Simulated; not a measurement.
System: 1T (CdI2-type) VSe₂. Method: r²SCAN-D4 (PAW).

Rigid layers of the crystal as relaxed at this level are moved apart or together:

```tsv
run	k mesh	layer repeat (Å)	energy against free layers (meV/Å²)	gap on the mesh (eV)
1	12×12×6	5.8	-13.24	0.000
2	12×12×6	5.95	-17.23	0.000
3	12×12×6	6.1	-19.32	0.000
4	12×12×6	6.3	-20.07	0.000
5	12×12×6	6.6	-18.68	0.000
6	12×12×6	7.1	-14.11	0.000
7	12×12×4	8.1	-6.78	0.000
8	12×12×4	10.1	-1.78	0.000
```

The lowest energy of these points lies at a layer repeat of 6.30 Å.

All runs are non-magnetic (no spin polarization). Functionals of this kind tend to favour moments on vanadium in VSe₂, and such a state was not tried here. Spin–orbit coupling is not included.

The program is an electronic-structure code.
